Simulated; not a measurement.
Cost and result for the atomization energy of C$_{4}$H$_{6}$F$_{2}$ (`C/C=C\C(F)F`) (12 atoms, 11 bonds).

```
atom   x (Å)   y (Å)   z (Å)
  C1   1.571  -0.163  -0.460
  C2   0.724   0.218   0.704
  C3  -0.601   0.257   0.781
  C4  -1.544  -0.084  -0.312
  F5  -2.347   0.983  -0.584
  F6  -2.370  -1.095   0.083
  H7   2.218  -1.005  -0.195
  H8   2.232   0.664  -0.732
  H9   0.999  -0.443  -1.343
 H10   1.275   0.499   1.599
 H11  -1.086   0.558   1.705
 H12  -1.070  -0.389  -1.247
```

Total charge 0; spin multiplicity 1. The structure was optimised at the PBE0-D4/def2-TZVP level. It is a higher conformer; a search finds a lower one. Program: an electronic-structure code. All runs use 4 threads of a server CPU on a shared host. Times are those of one run each, without the atoms' runs, and a repeat can differ threefold. Electronic energies, without spin–orbit coupling; frozen cores. CCSD(T)/CBS adds CCSD(T) − MP2 in def2-TZVPP to the MP2 limit, and its time is that of the two runs behind it. T1 = 0.011. B3LYP takes the VWN-RPA correlation (the form of Gaussian; ORCA's B3LYP/G).

CCSD(T)/CBS is a level of theory with its own doubt, some kJ/mol a heavy atom from the limit and from the frozen cores, so smaller differences don't rank the functionals.

| level | functions | wall time | atomization (kcal/mol) | difference from CCSD(T)/CBS | per bond |
| --- | --- | --- | --- | --- | --- |
| PBE-D4/def2-TZVPP (with forces) | 270 | 3 s | 1215.8 | 37.7 | 3.4 |
| PBE0-D4/def2-TZVPP | 270 | 3.2 s | 1189.2 | 11.1 | 1.0 |
| r2SCAN-D4/def2-TZVPP (with forces) | 270 | 5.5 s | 1184.4 | 6.3 | 0.6 |
| B3LYP-D4/def2-TZVPP (with forces) | 270 | 5.5 s | 1179.2 | 1.1 | 0.1 |
| B2PLYP/def2-TZVPP | 270 | 6.5 s | 1169.1 | -9.0 | -0.8 |
| ωB97X-V/def2-TZVPP | 270 | 8 s | 1180.5 | 2.4 | 0.2 |
| ωB97M-V/def2-TZVPP (with forces) | 270 | 12 s | 1182.7 | 4.6 | 0.4 |
| MP2/def2-QZVPP | 522 | 31 s | 1192.4 | 14.3 | 1.3 |
| CCSD(T)/def2-TZVPP | 270 | 5.6 min | 1150.6 | -27.5 | -2.5 |
| CCSD(T)/CBS(def2) | – | 6.2 min | 1178.1 | 0.0 | 0.0 |

The D4 term adds +7.6 kcal/mol with B3LYP and +4.0 kcal/mol with PBE0; it sums over pairs of atoms, weighted by their polarisabilities, and B3LYP, whose exchange is more repulsive, gets the larger term. In def2-TZVPP, CCSD(T) changes the Hartree–Fock value by +285.1 kcal/mol (the triples alone add +18.5 kcal/mol) and MP2 changes it by +310.7 kcal/mol; breaking electron pairs costs correlation energy, which Hartree–Fock lacks. From PBE to PBE0 (25 % exact exchange), in def2-TZVPP and without D4, the atomization energy moves by −25.8 kcal/mol: exact exchange takes away binding that semilocal exchange gives to molecules.

Hardware used for the timed runs behind this: 4 threads of Intel Xeon Platinum 8259CL. The machines were shared with other jobs. The program was a development build.
